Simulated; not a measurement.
Two isomers of C5H8: A = `C=C1CC1C`, B = `CC#CCC`.

Isolated molecules relaxed with PBE0-D4/def2-TZVP; ΔE leaves out vibrations. CCSD(T)/CBS is the MP2 limit (def2-TZVPP, def2-QZVPP) plus CCSD(T) − MP2 in def2-TZVPP, frozen cores. Functionals use def2-TZVPP. B3LYP here is the variant with VWN-RPA as its local correlation; programs differ in this.

A:

```xyz
13

C     0.6363    1.3609   -1.4465
C    -0.0693    0.7081   -0.5495
C    -1.3384    0.0895   -0.1762
C    -0.1199    0.0376    0.7453
C     0.6054   -1.2619    0.9678
H     0.2017    1.6697   -2.3914
H     1.6767    1.6132   -1.2692
H    -1.6283   -0.8323   -0.6730
H    -2.1698    0.7265    0.1088
H    -0.1796    0.6861    1.6171
H     1.6441   -1.0882    1.2595
H     0.6141   -1.8581    0.0524
H     0.1270   -1.8510    1.7548
```

B:

```xyz
13

C    -1.644   -0.074    2.190
C    -0.970    0.002    0.907
C    -0.417    0.067   -0.159
C     0.279    0.140   -1.435
C     1.788   -0.049   -1.301
H    -2.098    0.884    2.454
H    -0.945   -0.343    2.985
H    -2.437   -0.827    2.173
H    -0.130   -0.618   -2.110
H     0.067    1.108   -1.903
H     2.218    0.719   -0.656
H     2.019   -1.022   -0.865
H     2.270    0.014   -2.279
```

Problem. Which isomer does CCSD(T)/CBS put lower? Give the gap. (Estimate.)

Solution. The program gave: B, by 37.3 kJ/mol.

Problem. Give E(B) − E(A) in kJ/mol with CCSD(T)/def2-TZVPP, B2PLYP, B3LYP-D4, PBE0-D4, B3LYP, MP2/def2-TZVPP, r2SCAN-D4. (Estimate.)

Solution. Computed: CCSD(T)/def2-TZVPP -36.3, B2PLYP -42.7, B3LYP-D4 -34.7, PBE0-D4 -17.0, B3LYP -39.5, MP2/def2-TZVPP -40.5, r2SCAN-D4 -22.5. None reverses the order clearly.

Largest T1 diagnostic: 0.010.

In def2-TZVPP, CCSD(T) changes the Hartree–Fock value by +16.6 kJ/mol (the triples alone add +1.5 kJ/mol) and MP2 changes it by +12.4 kJ/mol. The D4 term adds +4.9 kJ/mol with B3LYP and +2.5 kJ/mol with PBE0; it sums over pairs of atoms, weighted by their polarisabilities, and B3LYP, whose exchange is more repulsive, gets the larger term.

Wall-clock times of runs on species here (13 atoms): PBE0-D4/def2-TZVPP single point (2 runs), 2.1 to 2.7 s each; B3LYP-D4/def2-TZVPP single point (2 runs), 3.5 to 4.4 s each; r2SCAN-D4/def2-TZVPP single point (2 runs), 3.3 to 4.7 s each; MP2/def2-QZVPP single point (2 runs), 20 to 28 s each; CCSD(T)/def2-TZVPP single point (2 runs), 96 s to 2.9 min each; PBE0-D4/def2-TZVP vibrational analysis, 2.7 min. They ran on 4 threads of Arm Neoverse V1 or Intel Xeon Platinum 8488C. The hosts were shared, and the program was a development build.
